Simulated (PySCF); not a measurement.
Structure problem from calculated spectra and properties.

Formula: C4H3NO2.

| Item | Value |
| --- | --- |
| Couplings | largest of the computed one-bond spin–spin couplings (means over like bonds): 13C–1H +187.6 (×2), 15N–1H -102.4, 13C–13C +69.6, 13C–13C +60.9 (×2), 17O–13C +27.7 (×2), 15N–13C -16.5 (×2) Hz [B3LYP/pcJ-1, spin–dipole term left out for some pairs] |
| NMR, other nuclei | isotropic shieldings of nuclei other than C and H, by class: 97 (1 N), -182 (2 O) ppm [GIAO PBE0/pcSseg-1] |
| Dipole | 1.62 D [PBE0/pcSseg-1] |
| 1H NMR | chemical shifts (computed TMS as zero) by class: 6.70 (2 H), 6.23 (1 H) ppm [GIAO PBE0/pcSseg-1] |
| 13C NMR | chemical shifts (computed TMS as zero) by class: 173.8 (2 C), 142.2 (2 C) ppm [GIAO PBE0/pcSseg-1] |
| Rotational structure | rotational constants A, B, C: 6.876, 2.389, 1.773 GHz [GFN2-xTB] |

Gas-phase values; electronic properties from PySCF, density fitting. Levels stand in brackets. Geometry: GFN2-xTB; no solvent, vibrations or thermal averaging. NMR classes are plain means over equivalent atoms (diastereotopic ones count apart unless rotation or inversion swaps them), as if these changed places fast.

Problem. What is the compound? Reason from the data.

Solution. Numbering: `[O:1]=[C:2]1[CH:3]=[CH:4][C:5](=[O:6])[NH:7]1`. Its formula, C4H3NO2, gives 4 degrees of unsaturation: 1 ring and 3 π bonds in the structure found. 4 carbons fall into 2 classes; from least to most shielded: amide carbonyl carbon [C2/C5] (173.8 ppm, 2 C), alkene CH carbon [C3/C4] (142.2 ppm, 2 C). Hydrogen classes from least to most shielded: 2 H on 2 alkene CH carbons, C3/C4 (6.70 ppm), 1 H on an amide nitrogen, N7 (6.23 ppm). The other shieldings belong to: 97 ppm, amide nitrogen [N7]; -182 ppm, amide oxygen [O1/O6]. The couplings run between: +187.6 Hz, alkene CH carbon [C3] and its hydrogen (with 1 like pair); -102.4 Hz, amide nitrogen [N7] and its hydrogen; +69.6 Hz, alkene CH carbon [C3] and alkene CH carbon [C4]; +60.9 Hz, amide carbonyl carbon [C2] and alkene CH carbon [C3] (with 1 like pair); +27.7 Hz, amide oxygen [O1] and amide carbonyl carbon [C2] (with 1 like pair); -16.5 Hz, amide nitrogen [N7] and amide carbonyl carbon [C2] (with 1 like pair). The optimised geometry has point group C2v and is an asymmetric top. Structure: `C1(NC(C=C1)=O)=O`. The assignments are read from this structure; whether some other isomer fits the data as well wasn't checked.

Wall times with 10 atoms in the input: PBE0/pcSseg-1 NMR shielding, 8.7 s; B3LYP/pcJ-1 indirect spin-spin coupling, 18 s. They ran on one thread (processor not recorded). Each time covers all that its run computed.
